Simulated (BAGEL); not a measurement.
**HF/STO-3G (density fitting with qzvpp-jkfit) run of C2H2ClN (SMILES ClC1=CN1)**

What is the vertical electron affinity of C2H2ClN at HF/STO-3G (density fitting with qzvpp-jkfit)? 

The calculation is run with BAGEL 1.2.2.

1 further run of the same task is left out (set aside as unsound or not needed).

## (1) Starting point

C2H2ClN has 6 atoms, charge 0, and is taken as a singlet. As SMILES, `ClC1=CN1`. The shape is that of a PBE0-D4/def2-TZVP optimisation.

Bond lengths: Cl1–C2 1.663 Å, C2–C3 1.270 Å, C2–N4 1.461 Å, C3–N4 1.544 Å, C3–H5 1.072 Å, N4–H6 1.025 Å. Angles: Cl1–C2–C3 154.1°, Cl1–C2–N4 137.1°, C3–C2–N4 68.4°, C2–C3–N4 61.7°, C2–N4–C3 49.9°, C2–C3–H5 158.9°, N4–C3–H5 137.7°, C2–N4–H6 107.8°, C3–N4–H6 107.7°.

## (2) A single-point energy at HF/STO-3G (density fitting with qzvpp-jkfit)

Contents of calc.json:

```json
{ "bagel": [

{
  "title": "molecule",
  "basis": "sto-3g",
  "df_basis": "qzvpp-jkfit",
  "angstrom": true,
  "geometry": [
    { "atom": "Cl", "xyz": [    0.076100,    2.193100,    0.577300 ] },
    { "atom": "C", "xyz": [    0.049200,    0.568500,    0.225000 ] },
    { "atom": "C", "xyz": [    0.497800,   -0.618700,    0.274500 ] },
    { "atom": "N", "xyz": [   -0.896100,   -0.388000,   -0.347100 ] },
    { "atom": "H", "xyz": [    1.098300,   -1.449000,    0.589600 ] },
    { "atom": "H", "xyz": [   -0.783100,   -0.370000,   -1.365500 ] }
  ]
},
{
  "title": "hf"
},
{
  "title": "print",
  "file": "orbitals.molden",
  "orbitals": true
}

]}
```

The run is started by

```
$ BAGEL_NUM_THREADS=1 BAGEL calc.json > calc.out
```

The program printed:

```text
* using 1 threads per process

  ===============================================================
  ===============================================================

  *** Geometry ***

  { "atom" : "Cl", "xyz" : [      0.143808,      4.144358,      1.090939 ] },
  { "atom" : "C", "xyz" : [      0.092975,      1.074309,      0.425188 ] },
  { "atom" : "C", "xyz" : [      0.940706,     -1.169174,      0.518730 ] },
  { "atom" : "N", "xyz" : [     -1.693384,     -0.733214,     -0.655924 ] },
  { "atom" : "H", "xyz" : [      2.075486,     -2.738213,      1.114183 ] },
  { "atom" : "H", "xyz" : [     -1.479845,     -0.699199,     -2.580421 ] },

  Number of auxiliary basis functions:      391

  Since a DF basis is specified, we compute 2- and 3-index integrals:
    o Being stored without compression. Storage requirement is 0.002 GB

  Number of basis functions:       26
  Number of electrons      :       38

    * METHOD: MOLECULE                             0.08

  *** RHF ***

  === Nuclear Repulsion ===
   135.4102383347

      * DIIS with orbital gradients will be used.

  === RHF iteration (sto-3g) ===
      0       -584.03866082          0.01707485           0.01
      1       -584.09642968          0.00721679           0.01
      2       -584.10549189          0.00138226           0.01
      3       -584.10610462          0.00065251           0.01
      4       -584.10620707          0.00013729           0.01
      5       -584.10621996          0.00006716           0.01
      6       -584.10622346          0.00002223           0.01
      7       -584.10622381          0.00000650           0.01
      8       -584.10622383          0.00000209           0.01
      9       -584.10622384          0.00000094           0.01
     10       -584.10622384          0.00000034           0.01
     11       -584.10622384          0.00000011           0.01
     12       -584.10622384          0.00000005           0.01
     13       -584.10622384          0.00000002           0.01
     14       -584.10622384          0.00000001           0.01
     15       -584.10622384          0.00000001           0.01
    * SCF iteration converged.

    * Permanent dipole moment:
           (   -0.705206,     0.381444,     0.305702) a.u.

    * METHOD: HF                                   0.18

    * METHOD: PRINT                                0.00

  ===============================================================
```

Wall time 0.42 s (1 thread of Arm Neoverse V2, shared host); peak memory 0.082 GiB.

## (3) The doublet anion, same level

Contents of job.json:

```json
{ "bagel" : [

{
  "title" : "molecule",
  "basis" : "sto-3g",
  "df_basis" : "qzvpp-jkfit",
  "angstrom" : "true",
  "geometry" : [
    { "atom" : "Cl", "xyz" : [       0.076100,       2.193100,       0.577300 ] },
    { "atom" : "C", "xyz" : [       0.049200,       0.568500,       0.225000 ] },
    { "atom" : "C", "xyz" : [       0.497800,      -0.618700,       0.274500 ] },
    { "atom" : "N", "xyz" : [      -0.896100,      -0.388000,      -0.347100 ] },
    { "atom" : "H", "xyz" : [       1.098300,      -1.449000,       0.589600 ] },
    { "atom" : "H", "xyz" : [      -0.783100,      -0.370000,      -1.365500 ] }
  ]
},

{
  "title" : "uhf",
  "charge" : -1,
  "nopen" : 1
},

{
  "title" : "print",
  "file" : "orbitals.molden",
  "orbitals" : "true"
}

]}
```

The run is started by

```
$ BAGEL_NUM_THREADS=1 BAGEL job.json > job.out
```

The program printed:

```text
* using 1 threads per process

  ===============================================================
  ===============================================================

  *** Geometry ***

  { "atom" : "Cl", "xyz" : [      0.143808,      4.144358,      1.090939 ] },
  { "atom" : "C", "xyz" : [      0.092975,      1.074309,      0.425188 ] },
  { "atom" : "C", "xyz" : [      0.940706,     -1.169174,      0.518730 ] },
  { "atom" : "N", "xyz" : [     -1.693384,     -0.733214,     -0.655924 ] },
  { "atom" : "H", "xyz" : [      2.075486,     -2.738213,      1.114183 ] },
  { "atom" : "H", "xyz" : [     -1.479845,     -0.699199,     -2.580421 ] },

  Number of auxiliary basis functions:      391

  Since a DF basis is specified, we compute 2- and 3-index integrals:
    o Being stored without compression. Storage requirement is 0.002 GB

  Number of basis functions:       26
  Number of electrons      :       38

    * METHOD: MOLECULE                             0.08

  *** Open-shell HF ***

  === Nuclear Repulsion ===
   135.4102383347

      * DIIS with orbital gradients will be used.

  === UHF iteration (sto-3g) ===
      0       -583.81272311          0.02304632           0.02
      1       -583.85830427          0.00787785           0.02
      2       -583.86763049          0.00278831           0.02
      3       -583.87105376          0.00174211           0.02
      4       -583.87404452          0.00105983           0.02
      5       -583.87618104          0.00056587           0.02
      6       -583.87689825          0.00029537           0.02
      7       -583.87705196          0.00016548           0.02
      8       -583.87714271          0.00009539           0.02
      9       -583.87716790          0.00005905           0.02
     10       -583.87717040          0.00003580           0.02
     11       -583.87717163          0.00001874           0.02
     12       -583.87717204          0.00000719           0.02
     13       -583.87717217          0.00000292           0.02
     14       -583.87717218          0.00000126           0.02
     15       -583.87717218          0.00000077           0.02
     16       -583.87717218          0.00000042           0.02
     17       -583.87717219          0.00000020           0.02
     18       -583.87717219          0.00000009           0.02
     19       -583.87717219          0.00000005           0.02
     20       -583.87717219          0.00000003           0.02
     21       -583.87717219          0.00000001           0.02
     22       -583.87717219          0.00000001           0.02
    * SCF iteration converged.

    * S^2 (UHF) is 0.7665

    * Permanent dipole moment:
           (   -0.317977,    -0.858640,    -0.023519) a.u.

    * METHOD: UHF                                  0.44

    * METHOD: PRINT                                0.00

  ===============================================================
```

Run time: 0.68 s. Hardware: 1 thread of Arm Neoverse V2, shared host; peak memory 0.082 GiB.

## (4) Results

At HF/STO-3G (density fitting with qzvpp-jkfit):

| quantity | value |
| --- | --- |
| singlet C2H2ClN: total energy | -584.10622 Eh |
| singlet C2H2ClN: dipole moment | 2.18 D |
| singlet C2H2ClN: HOMO energy | -7.72 eV |
| singlet C2H2ClN: LUMO energy | 7.55 eV |
| singlet C2H2ClN: HOMO–LUMO gap | 15.27 eV |
| doublet anion: total energy | -583.87717 Eh |
| doublet anion: ⟨S²⟩ | 0.766 |
| vertical electron affinity (to the doublet anion) | -6.233 eV |

**Reading.** The anion lies 6.23 eV (144 kcal/mol) above the neutral: the electron isn't bound at this level, and such a value depends on the basis. Without diffuse functions anions come out too high. Hartree–Fock misses the correlation that binds many anions. In a minimal basis such a difference can be off by several eV, whatever the method.
